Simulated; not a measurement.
# Relaxing CuCl3

Computed with DFT PBE, scalar-relativistic, plane waves, PAW. Cutoff 420 eV, Γ-centred k mesh, Gaussian smearing, collinear spin, first started from parallel moments.

CuCl3 was placed on the Cu3Au (L1_2) structure type (Pm-3m, No. 221), with Cu in place of Au, Cl in place of Cu, at a guessed volume.

```
CELL_PARAMETERS angstrom
4.96383 0.00000 0.00000
0.00000 4.96383 0.00000
0.00000 0.00000 4.96383
ATOMIC_POSITIONS crystal
Cu 0.00000 0.00000 0.00000
Cl 0.00000 0.50000 0.50000
Cl 0.50000 0.00000 0.50000
Cl 0.50000 0.50000 0.00000
```

Steps on the 4×4×4 mesh (4 atoms). 6 of 6 steps are shown, and the free energy counts from the last. Trial steps that were taken back and renewals of the plane-wave basis can be among the rows.

| step | ΔF (meV/atom) | V (Å³/atom) | P (GPa) |
| --- | --- | --- | --- |
| 1 | 225.5 | 30.58 | -4.74 |
| 2 | 115.9 | 26.87 | -4.56 |
| 3 | 21.1 | 22.97 | -2.76 |
| 4 | 7.9 | 19.47 | 2.48 |
| 5 | -0.9 | 20.74 | -0.04 |
| 6 | 0.0 | 20.74 | -0.07 |

A final relaxation ran on a 10×10×10 mesh. The relaxed crystal, Pm-3m (No. 221):

```
Cu Cl
1.0
     4.35738    0.00000    0.00000
     0.00000    4.35738    0.00000
     0.00000    0.00000    4.35738
Cu Cl
1 3
Direct
  0.00000 0.00000 0.00000
  0.00000 0.50000 0.50000
  0.50000 0.00000 0.50000
  0.50000 0.50000 0.00000
```

* Volume per atom: 20.68 Å³
* Density: 3.41 g/cm³
* Energy over the elements: 0.54 eV/atom
* Gap on the 10×10×10 mesh: 0 eV (a metal)
* Net moment per atom: 0.50 μB
* Largest site moment: 0.59 μB

The zero of energy is the elements' standard structures at the same level (Cl₂ as a molecule); no fitted shifts are applied.

The final run used a 10×10×10 mesh on its 4-atom cell and 0.10 eV smearing. The k mesh leaves about 4 meV/atom of noise in metals.

Symmetry constrained the relaxation, so the result can be a saddle point.

Cost: 3 runs of about 1.6 core-minutes in all, on Arm Neoverse V1 (shared hosts).